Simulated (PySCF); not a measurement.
Constitutional and geometric isomers with formula C4H6. Isolated molecules, 0 K electronic values unless said otherwise. One relaxed conformer stands for each flexible species; it need not be the lowest. Strings in code marks are SMILES.

Computed with PySCF with PBE-D3(BJ)/def2-TZVP // B3LYP-D3(BJ)/def2-TZVP. 

| species | LUMO (eV) | HOMO–LUMO gap (eV) | dipole moment (D) |
|---|---|---|---|
| `[C@H]12[C@H](C1)C2` | – | [?] | 0.72 |
| `CC1C=C1` | -0.95 | 5.13 | 0.35 |
| `CC#CC` | – | 6.57 | [?] |
| `C#CCC` | – | 6.49 | 0.86 |

**Question.** What belongs in the gaps?

**Answer.** 
- `[C@H]12[C@H](C1)C2`, HOMO–LUMO gap (eV): 6.77
- `CC#CC`, dipole moment (D): 0.00
